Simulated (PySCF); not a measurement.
# One shape, several levels: C6H14 (SMILES CC(C)C(C)C)

We compute a comparison of 6 runs (B2PLYP/6-31G*, B3LYP/6-31G*, M06-2X/6-31G*, M06-L/6-31G*, TPSS/6-31G*, wB97X/6-31G*) of C6H14. 

The calculation is run with PySCF 2.14.0.

## (1) Starting point

The species is C6H14 (20 atoms), meant as a singlet with charge 0. SMILES: `CC(C)C(C)C`. The shape is that of a GFN2-xTB optimisation. This is one conformer, not always the lowest.

Some bond lengths: C1–C2 1.529 Å, C2–C3 1.527 Å, C2–C4 1.542 Å, C4–C5 1.529 Å, C4–C6 1.528 Å, C1–H7 1.088 Å, C1–H8 1.087 Å, C1–H9 1.088 Å, C2–H10 1.097 Å, C3–H11 1.087 Å, C3–H12 1.088 Å, C3–H13 1.087 Å, C4–H14 1.097 Å, C5–H15 1.087 Å, C5–H16 1.088 Å, C5–H17 1.088 Å. Some angles: C1–C2–C3 109.6°, C1–C2–C4 111.4°, C3–C2–C4 113.5°, C2–C4–C5 111.4°, C2–C4–C6 113.5°, C5–C4–C6 109.7°, C1–C2–H10 107.5°, C3–C2–H10 107.9°, C4–C2–H10 106.7°, C2–C1–H7 110.8°.

## (2) A single-point energy at B2PLYP/6-31G(d) (spherical functions) (run 1)

File input.xyz:

```xyz
20
C6H14
C     -0.851650    -1.699590    -0.711580
C      0.247150    -0.837120    -0.088870
C      1.214500    -0.373990    -1.176090
C     -0.347910     0.319580     0.739440
C      0.706640     0.956390     1.644650
C     -1.014600     1.399280    -0.111420
H     -1.556060    -2.035040     0.046620
H     -1.398470    -1.144320    -1.469430
H     -0.417170    -2.576900    -1.186030
H      0.806310    -1.470340     0.611480
H      2.010560     0.238460    -0.760840
H      1.670370    -1.238110    -1.655330
H      0.694530     0.198290    -1.940030
H     -1.116930    -0.120350     1.386500
H      1.461800     1.473290     1.057680
H      0.242730     1.682230     2.309040
H      1.199730     0.202100     2.254000
H     -1.774510     0.974580    -0.762010
H     -1.495780     2.131670     0.533930
H     -0.281260     1.919890    -0.721730
```

File calc.py:

```python
from pyscf import gto, dft, mp

mol = gto.M(
    atom='input.xyz',
    spin=0,
    verbose=4,
    basis='6-31g*',
    max_memory=1860,
)

mf = dft.RKS(mol, xc='0.53*HF + 0.47*B88, 0.73*LYP')
mf.conv_tol = 1e-10
mf.grids.level = 5
mf.kernel()
if not mf.converged:
    mf = mf.newton().run(mf.mo_coeff, mf.mo_occ)

pt = mp.MP2(mf, frozen=6).run()
energy = mf.e_tot + 0.27 * pt.e_corr
print('PT2 part  %.8f' % (0.27 * pt.e_corr))
print(f'total energy: {energy:.8f} hartree')
```

On the command line:

```console
$ OMP_NUM_THREADS=1 python calc.py
```

Log:

```text
PySCF version 2.14.0

[... 88 lines left out ...]
converged SCF energy = -236.486020655521
[... 1 line left out ...]
******** <class 'pyscf.mp.mp2.RMP2'> ********
nocc = 19, nmo = 106
frozen orbitals 6
E(RMP2) = -237.446487411699  E_corr = -0.96046675617808
E(SCS-RMP2) = -237.442756523175  E_corr = -0.956735867653952
E_corr(same-spin) = -0.225951045876628
E_corr(oppo-spin) = -0.734515710301452
PT2 part  -0.25932602
total energy: -236.74534668 hartree
```

Wall time 41 s (1 thread of Intel Xeon at 2.70GHz, shared host); peak memory 0.63 GiB.

## (3) The energy at B3LYP/6-31G(d) (spherical functions) (run 2)

File job.py:

```python
# CC(C)C(C)C
from pyscf import gto, dft

molecule = gto.M(
    atom='''
C     -0.851650    -1.699590    -0.711580
C      0.247150    -0.837120    -0.088870
C      1.214500    -0.373990    -1.176090
C     -0.347910     0.319580     0.739440
C      0.706640     0.956390     1.644650
C     -1.014600     1.399280    -0.111420
H     -1.556060    -2.035040     0.046620
H     -1.398470    -1.144320    -1.469430
H     -0.417170    -2.576900    -1.186030
H      0.806310    -1.470340     0.611480
H      2.010560     0.238460    -0.760840
H      1.670370    -1.238110    -1.655330
H      0.694530     0.198290    -1.940030
H     -1.116930    -0.120350     1.386500
H      1.461800     1.473290     1.057680
H      0.242730     1.682230     2.309040
H      1.199730     0.202100     2.254000
H     -1.774510     0.974580    -0.762010
H     -1.495780     2.131670     0.533930
H     -0.281260     1.919890    -0.721730
''',
    max_memory=1860,
    basis='6-31g*',
    spin=0,
    verbose=3,
)

mf = dft.RKS(molecule)
mf.xc = 'b3lyp'
mf.conv_tol = 1e-10
mf.grids.level = 5
mf.kernel()
if not mf.converged:
    mf = mf.newton().run(mf.mo_coeff, mf.mo_occ)

energy = mf.e_tot
print(f'total energy: {energy:.8f} hartree')
```

On the command line:

```console
$ OMP_NUM_THREADS=1 python job.py
```

Log:

```text
converged SCF energy = -237.076791393942
total energy: -237.07679139 hartree
```

Wall time 46 s (1 thread of Intel Xeon at 2.70GHz, shared host); peak memory 0.63 GiB.

## (4) The energy at M06-2X/6-31G(d) (spherical functions) (run 3)

File run.py:

```python
from pyscf import gto, dft

system = gto.M(
    atom='''
C     -0.851650    -1.699590    -0.711580
C      0.247150    -0.837120    -0.088870
C      1.214500    -0.373990    -1.176090
C     -0.347910     0.319580     0.739440
C      0.706640     0.956390     1.644650
C     -1.014600     1.399280    -0.111420
H     -1.556060    -2.035040     0.046620
H     -1.398470    -1.144320    -1.469430
H     -0.417170    -2.576900    -1.186030
H      0.806310    -1.470340     0.611480
H      2.010560     0.238460    -0.760840
H      1.670370    -1.238110    -1.655330
H      0.694530     0.198290    -1.940030
H     -1.116930    -0.120350     1.386500
H      1.461800     1.473290     1.057680
H      0.242730     1.682230     2.309040
H      1.199730     0.202100     2.254000
H     -1.774510     0.974580    -0.762010
H     -1.495780     2.131670     0.533930
H     -0.281260     1.919890    -0.721730
''',
    basis='6-31g*',
    verbose=4,
    max_memory=1860,
)

calc0 = dft.RKS(system)
calc0.xc = 'm06-2x'
calc0.grids.level = 5
calc0.conv_tol = 1e-10
calc0.kernel()
if not calc0.converged:
    calc0 = calc0.newton().run(calc0.mo_coeff, calc0.mo_occ)

e_tot = calc0.e_tot
print(f'total energy: {e_tot:.8f} hartree')
```

On the command line:

```console
$ OMP_NUM_THREADS=1 python run.py
```

Log:

```text
PySCF version 2.14.0

[... 89 lines left out ...]
converged SCF energy = -236.941403090839
total energy: -236.94140309 hartree
```

Run time: 85 s. Hardware: 1 thread of Intel Xeon at 2.70GHz, shared host; peak memory 0.68 GiB.

Runs 4 to 5 aren't shown in full; the table further down has their settings and results.

## (5) The energy at wB97X/6-31G(d) (spherical functions) (run 6)

File input.py:

```python
from pyscf import gto, dft

mol = gto.M(
    atom='''
C   -0.851650  -1.699590  -0.711580
C    0.247150  -0.837120  -0.088870
C    1.214500  -0.373990  -1.176090
C   -0.347910   0.319580   0.739440
C    0.706640   0.956390   1.644650
C   -1.014600   1.399280  -0.111420
H   -1.556060  -2.035040   0.046620
H   -1.398470  -1.144320  -1.469430
H   -0.417170  -2.576900  -1.186030
H    0.806310  -1.470340   0.611480
H    2.010560   0.238460  -0.760840
H    1.670370  -1.238110  -1.655330
H    0.694530   0.198290  -1.940030
H   -1.116930  -0.120350   1.386500
H    1.461800   1.473290   1.057680
H    0.242730   1.682230   2.309040
H    1.199730   0.202100   2.254000
H   -1.774510   0.974580  -0.762010
H   -1.495780   2.131670   0.533930
H   -0.281260   1.919890  -0.721730
''',
    verbose=4,
    max_memory=1860,
    spin=0,
    charge=0,
    basis='6-31g*',
)

calc0 = dft.RKS(mol)
calc0.xc = 'wb97x'
calc0.grids.level = 5
calc0.conv_tol = 1e-10
calc0.kernel()
if not calc0.converged:
    calc0 = calc0.newton().run(calc0.mo_coeff, calc0.mo_occ)

energy = calc0.e_tot
print('E(%s) = %.9f' % ('WB97X', energy))
```

On the command line:

```console
$ OMP_NUM_THREADS=1 python input.py
```

Log:

```text
PySCF version 2.14.0

[... 85 lines left out ...]
converged SCF energy = -237.015500821762
E(WB97X) = -237.015500822
```

Wall time 74 s (1 thread of Intel Xeon at 2.70GHz, shared host); peak memory 0.63 GiB.

## (6) Overview of the runs

| run | level | frozen core orbitals | energy (Eh) | dipole moment (D) | HOMO energy (eV) | LUMO energy (eV) | wall time |
| --- | --- | --- | --- | --- | --- | --- | --- |
| 1 | B2PLYP/6-31G* (spherical functions) | 6 | -236.745347 | 0.08 | -9.69 | 3.71 | 41 s |
| 2 | B3LYP/6-31G* (spherical functions) | – | -237.076791 | 0.07 | -8.19 | 2.20 | 46 s |
| 3 | M06-2X/6-31G* (spherical functions) | – | -236.941403 | 0.09 | -9.72 | 3.24 | 85 s |
| 4 | M06-L/6-31G* (spherical functions) | – | -237.029912 | 0.12 | -7.41 | 2.12 | 89 s |
| 5 | TPSS/6-31G* (spherical functions) | – | -237.113175 | 0.09 | -7.14 | 1.90 | 78 s |
| 6 | wB97X/6-31G* (spherical functions) | – | -237.015501 | 0.09 | -10.86 | 4.61 | 74 s |

## (7) Results

| quantity | value |
| --- | --- |
| run 6: total energy | -237.01550 Eh |
| run 6: dipole moment | 0.09 D |
| run 6: HOMO energy | -10.86 eV |
| run 6: LUMO energy | 4.61 eV |
| run 6: HOMO–LUMO gap | 15.48 eV |

The dipole moment (its size) runs from 0.07 D (B3LYP/6-31G*) to 0.12 D (M06-L/6-31G*). The HOMO–LUMO gap runs from 9.03 eV (TPSS/6-31G*) to 15.48 eV (wB97X/6-31G*). Totals of different functionals can't be ranked against each other. All runs together took 6.9 min, the longest 89 s.
